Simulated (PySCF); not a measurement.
Gas-phase reaction: 2 AlF3.NH3 = Al2H6 + 2 N + 3 F2

Energies from PySCF, thermal terms from the rigid-rotor harmonic-oscillator model, ideal gas at 1 bar. † marks an energy on the PBE0/def2-TZVP geometry and frequencies. MP2 and CCSD(T) freeze the core. Open shells (unrestricted): N (multiplicity 4); the rest are closed-shell singlets. Adducts (AlF3.NH3) have no counterpoise correction, and HF, PBE, BLYP, B3LYP and PBE0 lack dispersion. AlF3.NH3, Al2H6: computed as isolated molecules; such fragments, hydroxides, amides, oligomers or adducts are transient or little studied in the gas. MP2 isn't extrapolated to the basis-set limit; its ΔH°(298 K) is 3855.3 kJ in def2-SVP and 3979.4 kJ in def2-TZVPP. CCSD(T) isn't extrapolated to the basis-set limit; its ΔH°(298 K) is 3676.8 kJ in def2-SVP and 3795.1 kJ in def2-TZVPP. The harmonic model lacks anharmonicity and excited electronic states, which grow with temperature; levels with a mode under 35 cm⁻¹ are left out. Soft modes under 120 cm⁻¹ make the harmonic entropy rough for AlF3.NH3.

ΔH° and ΔS° at 298 K: CCSD(T)/def2-SVP† 3677 kJ, 486 J/K; HF/def2-TZVP† 3477 kJ, 486 J/K; M06-2X/def2-TZVP† 3943 kJ, 486 J/K; MP2/def2-SVP† 3855 kJ, 486 J/K; MP2/def2-TZVPP† 3979 kJ, 486 J/K; PBE0/def2-QZVP† 3851 kJ, 486 J/K.

Question: With the heat capacities included, give log10 K (1 bar) at 600, 800, 1000, 1400, 2500 K from CCSD(T)/def2-SVP†, HF/def2-TZVP†, M06-2X/def2-TZVP†, MP2/def2-SVP†, MP2/def2-TZVPP†, PBE0/def2-QZVP†.

Answer: 
| T (K) | CCSD(T)/def2-SVP† | HF/def2-TZVP† | M06-2X/def2-TZVP† | MP2/def2-SVP† | MP2/def2-TZVPP† | PBE0/def2-QZVP† |
|---|---|---|---|---|---|---|
| 600 | -294.6 | -277.2 | -317.8 | -310.1 | -321.0 | -309.7 |
| 800 | -214.5 | -201.5 | -231.9 | -226.2 | -234.3 | -225.9 |
| 1000 | -166.5 | -156.0 | -180.3 | -175.8 | -182.3 | -175.5 |
| 1400 | -111.5 | -104.1 | -121.4 | -118.2 | -122.8 | -118.0 |
| 2500 | -51.1 | -47.0 | -56.7 | -54.9 | -57.5 | -54.8 |
